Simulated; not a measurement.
This script for the program through its Python package starts 2 runs on FHMgS, SMILES [F][Mg][SH]. What input does the engine get in each?

Script `cas.py`:
```python
"""Active-space calculation on FHMgS."""

import dft as az


def main() -> None:
    fhmgs = (
        az.Crystal.molecule()
        .atom("F", (-1.2518, 0.4135, 2.3627))
        .atom("Mg", (-0.5666, 0.2423, 0.5439))
        .atom("S", (0.32, -0.0183, -1.7115))
        .atom("H", (1.5539, -0.6978, -1.2153))
    )

    setup = (
        fhmgs.calculation()
        .basis(gaussian="cc-pVDZ")  # atom-centred Gaussian functions
        .correlation(active_electrons=6, active_orbitals=6)  # correlation on top of the mean field
    )
    for method in [None, "sc_nevpt2"]:
        report = (setup if method is None else setup.correlation(method)).run(threads=1, backend="cpu").report
        space = report["configurations"]
        state = space["states"][0]
        print(method or "casscf", f"total {report['free_energy_ev'] / 27.211386246:.6f} Ha, active-space state {state['energy']['hartree']:.6f} Ha, mean field {report['reference_energy_ev'] / 27.211386246:.6f} Ha")
        print("  determinants", state["n_determinants"], " natural occupations", [round(n, 3) for n in space["natural_occupations"]])
    print("effectively unpaired electrons, sum of min(n, 2 - n):", round(sum(min(n, 2 - n) for n in space["natural_occupations"]), 3))


if __name__ == "__main__":
    main()
```

Run 1:
```yaml
crystal:
  periodic: [false, false, false]
  atoms:
    - { symbol: F, position_ang: [-1.2518, 0.4135, 2.3627] }
    - { symbol: Mg, position_ang: [-0.5666, 0.2423, 0.5439] }
    - { symbol: S, position_ang: [0.32, -0.0183, -1.7115] }
    - { symbol: H, position_ang: [1.5539, -0.6978, -1.2153] }
basis:
  gaussian:
    orbitals: cc-pVDZ
correlation:
  active_space:
    window:
      electrons: 6
      orbitals: 6
```

Run 2, against run 1:
```diff
+  method: sc_nevpt2
```

```console
$ python cas.py
casscf total -697.304929 Ha, active-space state -697.304929 Ha, mean field -697.254502 Ha
  determinants 400  natural occupations [1.984, 1.976, 1.961, 0.041, 0.021, 0.017]
sc_nevpt2 total -697.616561 Ha, active-space state -697.304878 Ha, mean field -697.254502 Ha
  determinants 400  natural occupations [1.984, 1.976, 1.961, 0.041, 0.021, 0.017]
effectively unpaired electrons, sum of min(n, 2 - n): 0.157
```

Total energies depend on the basis set; only differences at equal settings carry meaning. The geometry is a force-field or estimated start, not a minimum of this method, and the basis set is short of its limit. The active space starts as a window about the frontier orbitals and is then optimised, not chosen by chemistry. Hardware and time: 9.7 s on 1 thread of Arm Neoverse V1, on a shared host, peak memory 0.16 GiB.
